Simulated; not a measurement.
**Cohesive energy of rock-salt ScN at several levels of theory**

No measured value is used here.

```csv
level (code),value (eV/atom),cell (Å³/atom)
LDA,?,10.85
PBE,6.60,11.48
PBEsol,?,11.13
r²SCAN,6.59,11.38
B3LYP (VWN-RPA form),6.05,11.56
HSE06,6.33,11.30
PBE0,6.32,11.30
Hartree–Fock,4.02,11.87
```

Fill in the missing entries.


- LDA, value (eV/atom): 7.66
- PBEsol, value (eV/atom): 7.06

Free atoms are spin-polarised, in the lowest state found; at levels without +SOC their spin–orbit coupling is left out.  B3LYP (VWN-RPA form), HSE06, PBE0, Hartree–Fock: the free atom's electronic state is in doubt. Each level is taken at its own relaxed cell. Cutoffs and k meshes differ between the levels. The program's density-functional and Hartree–Fock values are scalar-relativistic unless marked +SOC, with PAW data made under PBE.
